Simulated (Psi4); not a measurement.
isobutane (C4H10), singlet, geometry from GFN2-xTB. Base run: HF/6-31G in Psi4.

Geometry (Å):
```xyz
14

C     -0.0020    -0.0006     0.3848
H     -0.0075    -0.0023     1.4809
C     -0.0012     1.4479    -0.0972
H      0.0042     1.4841    -1.1847
H     -0.8857     1.9715     0.2589
H      0.8784     1.9736     0.2678
C      1.2551    -0.7222    -0.0942
H      1.2905    -0.7377    -1.1817
H      2.1486    -0.2205     0.2708
H      1.2684    -1.7493     0.2639
C     -1.2524    -0.7252    -0.1069
H     -1.2767    -0.7408    -1.1948
H     -1.2668    -1.7523     0.2510
H     -2.1507    -0.2256     0.2490
```
All else is at Psi4's defaults (density fitting, Cartesian functions).
Base energy -157.23493 Eh.

Variants of this job, named by their change:

```csv
change,ΔE vs base (eV),<S^2>,SCF cycles,dipole (D)
base,0.00,0.000,7,0.09
charge = -1; multiplicity = 2,5.84,0.753,10,-
charge = 1; multiplicity = 4; reference = restricted open-shell,22.22,-,24,-
charge = 0; multiplicity = 5; reference = restricted open-shell,22.24,-,20,1.33
reference = unrestricted,0.00,0.000,7,0.09
charge = 0; multiplicity = 5,22.06,6.016,33,1.50
charge = 0; multiplicity = 3,10.41,2.009,16,3.55
charge = 1; multiplicity = 2,11.25,0.761,10,-
charge = 1; multiplicity = 4,22.08,3.763,30,-
charge = 2; multiplicity = 1,30.91,0.000,9,-
charge = 0; multiplicity = 3; reference = restricted open-shell,10.49,-,13,3.53
```

Open shells are given as the SCF converged; they aren't shown to be the lowest states, and a large step between rows can be another state.

All states are at the same geometry, so the differences are vertical. Another spin state of an ion may lie lower. Anions depend strongly on diffuse functions, and one that lies above the neutral species isn't bound at this level. A row whose <S^2> is well above S(S+1) is a mixture of spin states.
